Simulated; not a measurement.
Ideal-gas functions of `NC(=O)CCl` at 600 K and 1 bar, from a frequency run at PBE0-D4/def2-TZVP.

Molar mass 93.51 g/mol, point group Cs (symmetry number 1), electronic degeneracy 1, moments of inertia 51.672, 211.114, 259.629 u Å². Harmonic wavenumbers (cm⁻¹, unscaled): 64, 244, 338, 417, 508, 532, 672, 783, 882, 934, 1101, 1197, 1281, 1398, 1442, 1610, 1806, 3118, 3179, 3613, 3747.

Use S(trans) = R[1.5 ln M + 2.5 ln T − 1.1517]; rotational temperatures θ = 24.2544 K / I; S(rot) = R[ln(√π/σ · √(T³/θAθBθC)) + 1.5]; for each mode x = 1.438777 ν̃/T, S = R[x/(eˣ − 1) − ln(1 − e⁻ˣ)] and H = RT x/(eˣ − 1); 1 cm⁻¹ = 0.0119627 kJ/mol; R = 8.31446 J/(mol·K).

By hand: the entropy, in J/(mol·K).

Translation 180.0. Rotation: θ = 0.4694, 0.1149, 0.0934 K, giving 119.0. Vibration, mode by mode: 23.91, 12.89, 10.29, 8.65, 7.17, 6.83, 5.19, 4.20, 3.48, 3.16, 2.30, 1.92, 1.64, 1.31, 1.20, 0.87, 0.59, 0.04, 0.04, 0.01, 0.01, in all 95.7. Electronic 0.0. Sum 394.7 J/(mol·K).

By hand: H − E and G − E in kJ/mol, counted from the electronic energy.

Zero-point energy ½ × 28866 × 0.0119627 = 172.7; thermal vibration 30.5; translation, rotation and pV give 4 RT = 20.0. H − E = 223.2 kJ/mol, and G − E = 223.2 − 600 × 394.7/1000 = -13.6 kJ/mol.

Vibration gives 24 % of the entropy, 23.9 J/(mol·K) of it from the mode under 150 cm⁻¹: soft modes count most, and the harmonic formula is weakest for them. The sum counts one conformer and one mirror image; others add a mixing term.

Wall times of runs on this molecule (9 atoms): PBE0-D4/def2-TZVP relaxation, 42 s; PBE0-D4/def2-TZVP vibrational analysis, 3.4 min. They ran on 2 threads of Arm Neoverse V1. The hosts were shared, and the program was a development build.
